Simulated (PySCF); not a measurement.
**SMILES C[S@+]1CC[C@@H]1F, [C₄H₈FS]+, charge +1**

Geometry:
| atom | x (Å) | y (Å) | z (Å) |
| --- | --- | --- | --- |
| C1 | 1.779 | 0.095 | 0.638 |
| S2 | 0.871 | 0.166 | -0.918 |
| C3 | -0.611 | 1.149 | -0.440 |
| C4 | -1.407 | -0.079 | 0.011 |
| C5 | -0.464 | -1.126 | -0.582 |
| F6 | -0.034 | -2.065 | 0.266 |
| H7 | 1.110 | -0.027 | 1.484 |
| H8 | 2.464 | -0.750 | 0.583 |
| H9 | 2.353 | 1.014 | 0.728 |
| H10 | -1.014 | 1.636 | -1.325 |
| H11 | -0.396 | 1.896 | 0.320 |
| H12 | -1.458 | -0.178 | 1.095 |
| H13 | -2.422 | -0.130 | -0.379 |
| H14 | -0.771 | -1.602 | -1.517 |

Total charge +1.

Method used: PySCF 2.14.0, TDDFT CAM-B3LYP/aug-cc-pVDZ circular dichroism and optical rotation, one conformer, gas phase. Geometry: GFN2-xTB.

Stereocentres: S2 R, C5 R.

Task: What is the specific rotation at 633, 589.3, 546, 436, 405, 365, 355 nm?

Result: [α] in deg dm⁻¹ (g/mL)⁻¹:
| λ (nm) | origin-invariant length gauge | modified velocity gauge | length gauge (centre of mass) | isotropic polarisability (au) |
| --- | --- | --- | --- | --- |
| 633 | -90.4 | -92.5 | -90.2 | 61.9 |
| 589.3 | -105.5 | -108.0 | -105.3 | 62.1 |
| 546 | -124.6 | -127.6 | -124.4 | 62.3 |
| 436 | -206.9 | -212.2 | -206.5 | 63.2 |
| 405 | -246.0 | -252.5 | -245.6 | 63.6 |
| 365 | -316.5 | -325.4 | -316.0 | 64.3 |
| 355 | -339.2 | -348.9 | -338.6 | 64.6 |

Task: And for the mirror image at 589.3 nm?

Result: +105.5 deg dm⁻¹ (g/mL)⁻¹ (origin-invariant length gauge): the same size and the opposite sign.

Task: What is the molar rotation [Φ] = [α]·M/100 of the geometry above at 589.3 nm?

Result: With M = 107.17 g/mol, -113.0 deg cm² dmol⁻¹ (origin-invariant length gauge).

The first excitation lies at 6.56 eV (189 nm) with R = -1.7 × 10⁻⁴⁰ esu² cm² (velocity form).

The PySCF run behind this (14 atoms in its input) took 69 s of wall time on one thread of Intel Xeon Platinum 8488C, with a peak memory of 0.93 GiB. The host was shared with other jobs.
